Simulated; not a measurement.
Reactions of `O=C1CC1`.

Isolated molecules relaxed with PBE0-D4/def2-TZVP; ΔE leaves out vibrations. CBS: MP2 limit from def2 TZ/QZ plus the TZ coupled-cluster correction, frozen cores. This one scheme is used for every species, atoms too. Functionals use def2-TZVPP. No spin–orbit coupling; open shells (•) take unrestricted orbitals. Spin–orbit coupling would lower the free atoms: a little for C, O. Each species was taken in one conformer, which may not be the lowest.

```
                    reaction  r2SCAN-D4 (kJ/mol)  revPBE-D4 (kJ/mol)  CCSD(T)/CBS(def2) (kJ/mol)
`O=C1CC1` → 3 C• + 4 H• + O•                3401                3414                        3364
        `O=C1CC1` → `CC=C=O`                 -85                 -82                         -84
       `O=C1CC1` → `C=C1CO1`                  42                  42                          41
         `O=C1CC1` → `C#CCO`                  58                  65                          26
       `O=C1CC1` → `OC1=CC1`                 100                  99                          91
         `O=C1CC1` → `C#COC`                 112                 118                          91
       `O=C1CC1` → `OC1C=C1`                 101                 104                          84
        `O=C1CC1` → `C=C=CO`                  24                  27                          14
       `O=C1CC1` → `CC1=CO1`                 192                 184                         192
```

Largest T1 diagnostic: 0.029, for `CC1=CO1`, so its coupled-cluster energy is less sure.

Wall-clock times of runs on species here (8 atoms): revPBE-D4/def2-TZVPP single point (9 runs), 0.9 to 2.2 s each; PBE0-D4/def2-TZVPP single point (9 runs), 1.1 to 3.8 s each; PBE0-D4/def2-TZVP relaxation (9 runs), 8 to 36 s each; PBE0-D4/def2-TZVP vibrational analysis (8 runs), 39 s to 1.7 min each. They ran on 2 to 4 threads of various Arm Neoverse and Intel Xeon processors (where recorded). Some hosts were shared, and the program was a development build.
